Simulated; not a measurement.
A made-up structure of C3H5N, singlet:

```xyz
9
angstrom
C 1.4216 -0.5042 0.2788
C 0.2950 -0.0446 0.0029
N -0.3515 0.9646 -0.8420
C 0.2076 -1.1000 0.9852
H -1.0279 0.5178 -1.4610
H -0.8679 1.6249 -0.2609
H 0.3403 1.4675 -1.3978
H -0.0778 -2.1080 0.6943
H 0.0979 -0.8682 2.0418
```

It is relaxed with PBE-D4/def2-SVP and then PBE0-D4/def2-TZVP. Atoms count as bonded within 1.22 times the sum of their covalent radii (H–H: 0.88 Å). The end point is not checked to be a true minimum.

Question: Does its bonding change? (Judge from chemistry; the calculation decides.)

Answer: By the calculation: No: no bond forms or breaks.

Where it ends: The first stage lowers the energy by 0.41 eV in 8 steps. It ends as C₃H₅N ([NH3][C]1[C][CH2]1):
C1  (1.546, -0.466, 0.226)
C2  (0.334, -0.052, 0.004)
N3  (-0.369, 0.939, -0.816)
C4  (0.181, -1.083, 0.974)
H5  (-1.039, 0.509, -1.459)
H6  (-0.880, 1.622, -0.250)
H7  (0.341, 1.434, -1.365)
H8  (-0.126, -2.092, 0.695)
H9  (0.050, -0.860, 2.033)
(Å)

Labels in which every atom is bracketed show which atoms are joined, not bond orders.

For scale, one of the runs: PBE0-D4/def2-TZVP relaxation, 154 basis functions, launched by `dft run in.yaml --threads 2 --pin off --events-out ev --progress --plain --max-ram 4352MiB`. Hardware: 2 CPU threads of an Arm Neoverse V1, shared host. Wall time about 20 s.
